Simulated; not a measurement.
System: bcc V. Method: PBE (PAW).

A relaxed, unreconstructed slab of the (100) face has 10 atoms, two equal faces of 8.992 Å² each and an energy of -29121.4066 eV. A bulk cell of 2 atoms with the same orientation and in-plane k mesh has -5824.8266 eV. Energies are extrapolated to zero smearing.

Settings: plane-wave cutoff 500 eV, 18×18×1 k mesh (along the axes of the cell as run), Fermi–Dirac smearing 0.1 eV, scalar-relativistic PAW data made under PBE.

Worked out: γ = (E_slab − N E_bulk per atom)/2A = [-29121.4066 − 10 × (-5824.8266/2)]/(2 × 8.992) = 0.1516 eV/Å². With 16.022 J/m² per eV/Å² this is 2.43 J/m², or 1.36 eV per surface cell and face.
